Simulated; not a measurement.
Geometry optimisation, RKS BHLYP/def2-SVP.

The input (input.yaml):

```yaml
crystal:
  periodic: [false, false, false]
  atoms:
    - { symbol: O, position_ang: [-0.27263, 0.23664, 1.01924] }
    - { symbol: C, position_ang: [0.1234, -0.21325, -0.15557] }
    - { symbol: F, position_ang: [-0.87841, -0.29836, -1.05118] }
    - { symbol: F, position_ang: [0.65083, -1.41766, -0.03477] }
    - { symbol: F, position_ang: [1.04634, 0.57574, -0.73732] }
    - { symbol: H, position_ang: [-0.66953, 1.11688, 0.9596] }
basis:
  gaussian: { orbitals: def2-SVP }
hamiltonian:
  xc: { name: BHLYP }
relax:
  f_tol: 0.02
  max_steps: 40
```

Launched with:

```bash
$ dft run input.yaml --threads 1 --pin off --max-ram 2048MiB --backend cpu --events-out ev --progress --plain --runs-dir out
```

Task: Where does it end, and by what steps?

Result: The forces met the threshold. After 4 steps the energy has fallen by 0.040 eV; H6 moved furthest, 0.04 Å.

| step | energy less start (eV) | largest force component (eV/Å) | accepted |
| --- | --- | --- | --- |
| 0 | 0.0000 | 1.601 | yes |
| 1 | -0.0310 | 0.859 | yes |
| 2 | -0.0392 | 0.179 | yes |
| 3 | -0.0396 | 0.035 | yes |
| 4 | -0.0397 | 0.015 | yes |

```xyz
6
Properties=species:S:1:pos:R:3
O -0.270 0.229 1.020
C 0.126 -0.214 -0.171
F -0.879 -0.290 -1.033
F 0.645 -1.406 -0.027
F 1.035 0.580 -0.720
H -0.656 1.101 0.930
```

Time of the run: 13 s on 1 thread of Arm Neoverse V2, with other jobs on the host, peak memory 0.14 GiB.
